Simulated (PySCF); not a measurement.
# C4H12N+ (tetramethylammonium): levels of theory compared

Aim: a comparison of 3 runs (HF/STO-3G, B2PLYP/6-31G*, M06-2X/6-31G*) of C4H12N+ (tetramethylammonium). Input form: a Python script.

The calculation is run with PySCF 2.14.0.

1 further run of the same task is left out (set aside as unsound or not needed).

### Step 1. The molecule

C4H12N+ has 17 atoms, charge +1, and is taken as a singlet. SMILES: `C[N+](C)(C)C`. One bond was lengthened or shortened from a relaxed shape.

Bond lengths: C1–N2 1.490 Å, N2–C3 1.713 Å, N2–C4 1.490 Å, N2–C5 1.490 Å, C1–H6 1.089 Å, C1–H7 1.089 Å, C1–H8 1.089 Å, C3–H9 1.089 Å, C3–H10 1.089 Å, C3–H11 1.089 Å, C4–H12 1.089 Å, C4–H13 1.089 Å, C4–H14 1.089 Å, C5–H15 1.089 Å, C5–H16 1.089 Å, C5–H17 1.089 Å. Some angles: C1–N2–C3 109.5°, C1–N2–C4 109.5°, C1–N2–C5 109.5°, C3–N2–C4 109.5°, C3–N2–C5 109.5°, C4–N2–C5 109.5°, N2–C1–H6 109.0°, N2–C1–H7 109.0°, N2–C1–H8 109.0°, N2–C3–H9 109.0°.

### Step 2. The energy at HF/STO-3G (run 1)

job.py reads:

```python
from pyscf import gto, scf

mol = gto.M(
    atom=[
    ('C', (-0.436614, 0.492445, -1.434483)),
    ('N', (-0.202564, -0.061435, -0.071593)),
    ('C', (1.350380, 0.409550, 0.477270)),
    ('C', (-0.282534, -1.548165, -0.119333)),
    ('C', (-1.238914, 0.461865, 0.861767)),
    ('H', (-0.375494, 1.578435, -1.390123)),
    ('H', (0.324246, 0.104265, -2.109393)),
    ('H', (-1.425264, 0.189055, -1.774493)),
    ('H', (1.512860, -0.000060, 1.472720)),
    ('H', (1.399290, 1.496580, 0.509740)),
    ('H', (2.100630, 0.023780, -0.210770)),
    ('H', (-0.111224, -1.943775, 0.880277)),
    ('H', (0.478306, -1.921445, -0.802613)),
    ('H', (-1.271654, -1.838015, -0.469673)),
    ('H', (-1.059624, 0.052795, 1.854547)),
    ('H', (-2.221574, 0.157305, 0.505807)),
    ('H', (-1.173564, 1.548165, 0.889637)),
],
    verbose=4,
    charge=1,
    spin=0,
    max_memory=1860,
    basis='sto-3g',
)

hf = scf.RHF(mol)
hf.conv_tol = 1e-10
hf.kernel()
if not hf.converged:
    hf = hf.newton().run(hf.mo_coeff, hf.mo_occ)

etot = hf.e_tot
print('E(%s) = %.9f' % ('HF', etot))
```

On the command line:

```sh
$ OMP_NUM_THREADS=1 python job.py
```

The program printed:

```text
PySCF version 2.14.0

[... 69 lines left out ...]
converged SCF energy = -210.198979027845
E(HF) = -210.198979028
```

Run time: 2.4 s. Hardware: 1 thread of Intel Xeon at 2.50GHz (Skylake/Cascade Lake), shared host; peak memory 0.1 GiB.

### Step 3. The energy at B2PLYP/6-31G(d) (spherical functions) (run 2)

input.xyz reads:

```xyz
17

C     -0.436614     0.492445    -1.434483
N     -0.202564    -0.061435    -0.071593
C      1.350380     0.409550     0.477270
C     -0.282534    -1.548165    -0.119333
C     -1.238914     0.461865     0.861767
H     -0.375494     1.578435    -1.390123
H      0.324246     0.104265    -2.109393
H     -1.425264     0.189055    -1.774493
H      1.512860    -0.000060     1.472720
H      1.399290     1.496580     0.509740
H      2.100630     0.023780    -0.210770
H     -0.111224    -1.943775     0.880277
H      0.478306    -1.921445    -0.802613
H     -1.271654    -1.838015    -0.469673
H     -1.059624     0.052795     1.854547
H     -2.221574     0.157305     0.505807
H     -1.173564     1.548165     0.889637
```

calc.py reads:

```python
from pyscf import gto, dft, mp

mol = gto.M(
    atom='input.xyz',
    verbose=3,
    max_memory=1860,
    charge=1,
    basis='6-31g*',
)

mf = dft.RKS(mol)
mf.xc = '0.53*HF + 0.47*B88, 0.73*LYP'
mf.conv_tol = 1e-10
mf.grids.level = 5
mf.kernel()
if not mf.converged:
    mf = mf.newton().run(mf.mo_coeff, mf.mo_occ)

pt = mp.MP2(mf, frozen=5).run()
e_tot = mf.e_tot + 0.27 * pt.e_corr
print('PT2 part  %.8f' % (0.27 * pt.e_corr))
print('E = %.10f Eh' % e_tot)
```

On the command line:

```sh
$ OMP_NUM_THREADS=1 python calc.py
```

The program printed:

```text
converged SCF energy = -213.637096963277
E(RMP2) = -214.474353881363  E_corr = -0.837256918085968
E(SCS-RMP2) = -214.472832587032  E_corr = -0.835735623754978
PT2 part  -0.22605937
E = -213.8631563312 Eh
```

Wall time 67 s (1 thread of Intel Xeon at 2.50GHz (Skylake/Cascade Lake), shared host); peak memory 0.49 GiB.

### Step 4. A single-point energy at M06-2X/6-31G(d) (spherical functions) (run 3)

geometry.xyz reads:

```xyz
17

C     -0.436614     0.492445    -1.434483
N     -0.202564    -0.061435    -0.071593
C      1.350380     0.409550     0.477270
C     -0.282534    -1.548165    -0.119333
C     -1.238914     0.461865     0.861767
H     -0.375494     1.578435    -1.390123
H      0.324246     0.104265    -2.109393
H     -1.425264     0.189055    -1.774493
H      1.512860    -0.000060     1.472720
H      1.399290     1.496580     0.509740
H      2.100630     0.023780    -0.210770
H     -0.111224    -1.943775     0.880277
H      0.478306    -1.921445    -0.802613
H     -1.271654    -1.838015    -0.469673
H     -1.059624     0.052795     1.854547
H     -2.221574     0.157305     0.505807
H     -1.173564     1.548165     0.889637
```

input.py reads:

```python
from pyscf import gto, dft

molecule = gto.Mole()
molecule.atom = 'geometry.xyz'
molecule.charge = 1
molecule.spin = 0
molecule.basis = '6-31g*'
molecule.verbose = 3
molecule.max_memory = 1860
molecule.build()

mf = dft.RKS(molecule, xc='m06-2x')
mf.conv_tol = 1e-10
mf.grids.level = 5
mf.kernel()
if not mf.converged:
    mf = mf.newton().run(mf.mo_coeff, mf.mo_occ)

e_final = mf.e_tot
print('Final energy', e_final)
```

On the command line:

```sh
$ OMP_NUM_THREADS=1 python input.py
```

The program printed:

```text
converged SCF energy = -214.024960785848
Final energy -214.02496078584798
```

Wall time 1.7 min (1 thread of Intel Xeon at 2.50GHz (Skylake/Cascade Lake), shared host); peak memory 0.54 GiB.

### Step 5. All runs side by side

```tsv
run	level	frozen core orbitals	integration grid	energy (Eh)	HOMO energy (eV)	LUMO energy (eV)	HOMO–LUMO gap (eV)	wall time
1	HF/STO-3G	–	–	-210.198979	-18.28	3.75	22.03	2.4 s
2	B2PLYP/6-31G* (spherical functions)	5	5	-213.863156	-16.61	-2.41	14.20	67 s
3	M06-2X/6-31G* (spherical functions)	–	5	-214.024961	-16.67	-3.14	13.53	1.7 min
```

### Step 6. What came out

| quantity | value |
| --- | --- |
| run 3: total energy | -214.02496 Eh |
| run 3: HOMO energy | -16.67 eV |
| run 3: LUMO energy | -3.14 eV |
| run 3: HOMO–LUMO gap | 13.53 eV |

What this shows: The HOMO–LUMO gap runs from 13.53 eV (M06-2X/6-31G*) to 22.03 eV (HF/STO-3G). The two ends differ in method and basis. Totals of different functionals can't be ranked against each other. In run 1 the basis is minimal, so the values are rough. All runs together took 2.9 min, the longest 1.7 min.
